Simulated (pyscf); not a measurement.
A first-order saddle from PySCF, ωB97X-D3(BJ)/def2-SVP:

```
Ge
H 1 1.5566
H 1 1.5566 2 101.59
H 1 1.9057 2 129.17 3 174.90
Cl 4 1.5051 1 149.38 2 -86.88
H 5 1.8086 4 72.72 1 0.12
Cl 6 1.3961 5 156.22 4 -0.02
```
Charge 0, spin multiplicity 1.

Surface: singlet, charge 0. Lowest wavenumbers (cm⁻¹): 764i, 175, 228, 234, 368.

Question: Which two sides does it connect, and which bonds change?

Answer: Cl–GeH₃ (SMILES [Cl][GeH3]) + HCl (SMILES Cl) ⇌ GeH₂ (SMILES [GeH2]) [singlet] + HCl (SMILES Cl) + HCl (SMILES Cl), a multi-bond step read from left to right: Cl–Ge, Ge–H, Cl–H broken and Cl–H, Cl–H formed. At CCSD(T)/def2-TZVPP + ΔMP2(QZVPP) it lies +47.1 kcal/mol from the left side and -9.9 kcal/mol from the right (each side as separated species at their lowest minima found). On the product side the descent ends in an adduct with a Cl–Ge contact, 17.7 kcal/mol under the separated species and 1.9 kcal/mol under the saddle at ωB97X-D3(BJ)/def2-TZVP. At CCSD(T) the saddle lies under the separated products, which points to a path from their complex (located at ωB97X-D3(BJ) alone), and parting the products costs more than the saddle. What is counted as broken (Cl–Ge) persists as a longer contact in the product adduct; parting that adduct is a step of its own. The same reactants have a lower saddle, for an exchange of their chlorine atoms that gives back Cl–GeH₃ + HCl with no net change (barrier +32.2 kcal/mol at ωB97M-D3(BJ)/def2-TZVP, against +44.6 kcal/mol here). One saddle was located; it need not be the lowest between these sides. The CCSD(T) − MP2 part came from the unnamed code, without density fitting, on the same reference. The frozen core leaves the outer d or s,p core shells of the metals and heavy elements correlated in the MP2 and CC values, and def2-TZVPP describes them poorly, which can shift differences by a few kcal/mol. Elements up to Kr have no core potential and no relativistic terms here.
